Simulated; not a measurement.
The input, for the program:

```yaml
crystal:
  periodic: [false, false, false]
  atoms:
    - {symbol: Ga, position_ang: [0.000000, 0.000000, 0.000000]}
    - {symbol: O, position_ang: [0.000000, 0.000000, -1.685649]}
    - {symbol: O, position_ang: [0.000000, 0.000000, 1.685649]}
basis:
  gaussian: {orbitals: cc-pVDZ}
magnetization: {spin_polarized: false, initial_magnetization: 3}
correlation: {active_space: {window: {electrons: 5, orbitals: 4}, states: [{multiplicity: 4, weights: [1, 1]}], root: 1}}
```

```sh
$ dft run in.yaml --threads 1 --pin off --events-out ev --progress --plain --max-ram 2393MiB
```

Log:

```
997 factors; integrals over basis functions are off by at most 1.4e-7 eV
mean field evaluation 1: about -56396.5876 eV, gradient 2.2e1 eV
mean field evaluation 2: about -56396.6089 eV, gradient 2.2e1 eV
mean field evaluation 4: about -56398.0514 eV, gradient 1.8e0 eV
mean field evaluation 8: about -56398.0853 eV, gradient 2.7e-2 eV
mean field evaluation 16: about -56398.0853 eV, gradient 3.9e-5 eV
mean field evaluation 32: about -56403.1349 eV, gradient 2.1e-5 eV
mean field evaluation 64: about -56401.6791 eV, gradient 5.0e-6 eV
mean field evaluation 96: about -56403.1348 eV, gradient 5.2e-2 eV
mean field evaluation 128: about -56403.0901 eV, gradient 1.6e-1 eV
mean field evaluation 160: about -56403.1341 eV, gradient 5.4e-2 eV
mean field evaluation 192: about -56403.0745 eV, gradient 3.0e-1 eV
mean field evaluation 224: about -56398.1466 eV, gradient 1.7e0 eV
mean field evaluation 256: about -56398.0853 eV, gradient 6.2e-4 eV
mean field -56403.13488800 eV, -2072.7769757160 hartree, gradient 1.6e-6 eV, S^2 3.750000; 23 other end points of the search recorded, 0 dependent functions left out
reference -56403.13488800 eV, -2072.7769757160 hartree; 25, 22 occupied and 30, 33 virtual orbitals, 997 factors
state -56403.10457076 eV, -2072.7758615780 hartree
state -56403.06058630 eV, -2072.7742451788 hartree
Total energy: -56403.06058630 eV, -2072.7742451788 hartree
```

Natural occupations, averaged over the states: 1.5000 1.5000 1.0000 1.0000.

Before any correction even the lowest state lies above the reference determinant, by 0.03 eV, so the averaged orbitals or the space serve it badly.

Ran on 1 thread of Arm Neoverse V1, shared host: 22 s wall, 0.16 GiB peak host memory.
